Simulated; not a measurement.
A nudged elastic band was laid between two geometries of AlH4N + H4Si (11 atoms, charge 0, multiplicity 1).

Method: RKS B3LYP-D4/def2-SVP.

* movable images: 7
* climbing image: yes
* spring: 5.0 eV/Å²
* optimiser: quadratic models (default)
* start path: through a guess of the saddle point
* force threshold: 0.05 eV/Å
* iteration limit: 60
* end points: relaxed

Initial state:

```xyz
11
Properties=species:S:1:pos:R:3
Al 0.200 -0.130 0.579
N 0.034 -1.205 1.986
H -0.839 -1.596 2.327
H 0.798 -1.497 2.589
H 1.656 0.329 0.161
H -1.098 0.192 -0.270
Si -0.489 3.297 0.938
H -1.971 3.356 0.824
H 0.013 4.423 1.774
H 0.144 3.325 -0.407
H -0.112 2.015 1.617
```

Final state:

```xyz
11
Properties=species:S:1:pos:R:3
Al 0.243 0.573 0.223
N -0.031 -0.195 2.143
H -1.014 -0.174 2.428
H 0.279 -1.169 2.200
H 1.823 0.362 0.086
H -0.721 -0.410 -0.590
Si -0.544 2.884 0.606
H -2.001 2.955 0.975
H 0.170 3.536 1.762
H -0.368 3.815 -0.556
H 0.500 0.332 2.842
```

Q: Which bonds break or form, and what moves?

A: Bonds broken: Si7–H11. Bonds formed: Al1–Si7, N2–H11. AlH4N + H4Si becomes AlH8NSi.

Q: What energy profile does the band end with?

A: The forces met the threshold. The highest image is number 4 of 0 to 8, 1.29 eV above the first end and 1.63 eV above the last; the last end lies 0.34 eV below the first. Neighbouring images differ by up to 1.2 eV, so the band resolves the path poorly. A vibrational analysis at the climbing image gives one clearly imaginary mode, 1366i cm⁻¹: a first-order saddle point. The orbitals stay closed-shell, which can raise the energy where a bond breaks towards radicals; this wasn't checked here.

```json
{"image": "0", "path coordinate (Å)": "0.00", "energy (eV)": "0.00", "Si7–H11 (Å)": "1.50", "Al1–Si7 (Å)": "3.51", "N2–H11 (Å)": "3.24"}
{"image": "1", "path coordinate (Å)": "0.74", "energy (eV)": "0.00", "Si7–H11 (Å)": "1.50", "Al1–Si7 (Å)": "3.50", "N2–H11 (Å)": "3.06"}
{"image": "2", "path coordinate (Å)": "1.49", "energy (eV)": "0.05", "Si7–H11 (Å)": "1.50", "Al1–Si7 (Å)": "3.41", "N2–H11 (Å)": "2.70"}
{"image": "3", "path coordinate (Å)": "2.23", "energy (eV)": "0.28", "Si7–H11 (Å)": "1.51", "Al1–Si7 (Å)": "3.15", "N2–H11 (Å)": "2.24"}
{"image": "4", "path coordinate (Å)": "2.97", "energy (eV)": "1.29", "Si7–H11 (Å)": "1.85", "Al1–Si7 (Å)": "2.74", "N2–H11 (Å)": "1.44"}
{"image": "5", "path coordinate (Å)": "3.76", "energy (eV)": "0.09", "Si7–H11 (Å)": "2.51", "Al1–Si7 (Å)": "2.51", "N2–H11 (Å)": "1.03"}
{"image": "6", "path coordinate (Å)": "4.54", "energy (eV)": "-0.30", "Si7–H11 (Å)": "3.18", "Al1–Si7 (Å)": "2.47", "N2–H11 (Å)": "1.02"}
{"image": "7", "path coordinate (Å)": "5.33", "energy (eV)": "-0.32", "Si7–H11 (Å)": "3.34", "Al1–Si7 (Å)": "2.47", "N2–H11 (Å)": "1.02"}
{"image": "8", "path coordinate (Å)": "6.11", "energy (eV)": "-0.34", "Si7–H11 (Å)": "3.55", "Al1–Si7 (Å)": "2.47", "N2–H11 (Å)": "1.02"}
```

Q: What is the geometry of the highest image?

A: 
```xyz
11
Properties=species:S:1:pos:R:3
Al 0.260 0.239 0.243
N -0.144 -0.348 2.008
H -1.006 -0.838 2.248
H 0.573 -0.546 2.704
H 1.807 0.392 -0.049
H -0.863 -0.091 -0.821
Si -0.434 2.756 1.064
H -1.857 3.151 1.302
H 0.440 3.566 1.969
H -0.100 3.167 -0.342
H -0.339 1.058 1.794
```

Run time: 3.3 min on 2 threads of Intel(R) Xeon(R) Platinum 8559C (Emerald Rapids) (shared host), peak memory 0.2 GiB.
